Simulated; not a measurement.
Input file for the program: R-CCSD(T)/aug-cc-pV(D+d)Z on CH4 (SMILES C) with ghost functions. Files ending in .json are basis or fitting sets from the Basis Set Exchange.

Input:
```yaml
crystal:
  periodic: [false, false, false]
  atoms:
    - {symbol: C, position_ang: [-0.00797226, -0.05672570, 0.16889335]}
    - {symbol: H, position_ang: [-0.85349760, 0.21771153, 0.79809041]}
    - {symbol: H, position_ang: [-0.21597898, 0.22549257, -0.86207773]}
    - {symbol: H, position_ang: [0.88816304, 0.45909676, 0.51155769]}
    - {symbol: H, position_ang: [0.15033183, -1.13339962, 0.22228686]}
basis:
  gaussian:
    orbitals: aug-cc-pV_D+d_Z.json
    ghost_atoms:
      - {symbol: S, position_ang: [0.43474475, -0.08633746, 4.10483596]}
      - {symbol: H, position_ang: [0.37199859, 1.02183277, 3.35021763]}
      - {symbol: H, position_ang: [0.45378084, -0.88452707, 3.02617026]}
magnetization: {spin_polarized: false}
correlation: {method: ccsd_t, electrons: outside_noble_gas}
scf: {lower_state_search: off}
```

It printed:

```
WARN dft: RAYON_NUM_THREADS=1 ignored (pool sized by the plan → 1); use --threads N
Functional definition: HF
these checks for a lower state are left out or cut short: stability, starts, cluster_reference, orbital_swaps, neighbouring_geometries, increment
integrals: 0.14 GiB planned
925 factors; integrals over basis functions are off by at most 1.0e-3 eV
mean field: 0.16 GiB planned
mean field evaluation 1: about -1092.4835 eV, gradient 2.4e1 eV
mean field evaluation 2: about -1092.4835 eV, gradient 2.4e1 eV
mean field evaluation 4: about -1093.8810 eV, gradient 1.5e0 eV
mean field evaluation 8: about -1093.8926 eV, gradient 1.9e-4 eV
mean field -1093.89261992 eV, -40.1998123150 hartree, gradient 8.8e-7 eV, S^2 0.000000; 0 other end points of the search recorded, 0 dependent functions left out
1 core orbitals not correlated
reference -1093.89261992 eV, -40.1998123150 hartree; 4, 4 occupied and 104, 104 virtual orbitals, 925 factors
second order -4.57550624 eV of doubles, -0.00000000 eV of singles
coupled cluster: 0.47 GiB planned
cycle   1  -5.04930673 eV  change   -4.7e-1 eV  update   4.2e-2
cycle   2  -5.19894733 eV  change   -1.5e-1 eV  update   1.3e-2
cycle   3  -5.20987753 eV  change   -1.1e-2 eV  update   3.0e-3
cycle   4  -5.21013912 eV  change   -2.6e-4 eV  update   8.0e-4
cycle   5  -5.21012593 eV  change    1.3e-5 eV  update   2.0e-4
cycle   6  -5.21015990 eV  change   -3.4e-5 eV  update   5.8e-5
cycle   7  -5.21017646 eV  change   -1.7e-5 eV  update   1.4e-5
cycle   8  -5.21018115 eV  change   -4.7e-6 eV  update   3.9e-6
perturbative correction -0.12281353 eV, -0.0045133142 hartree
Total energy: -1099.22561460 eV, -40.3957962547 hartree
Checks for a lower state left out: stability, starts, cluster_reference, orbital_swaps, neighbouring_geometries, increment
```

The run converged.

Cost: around 5 core-seconds (rough).
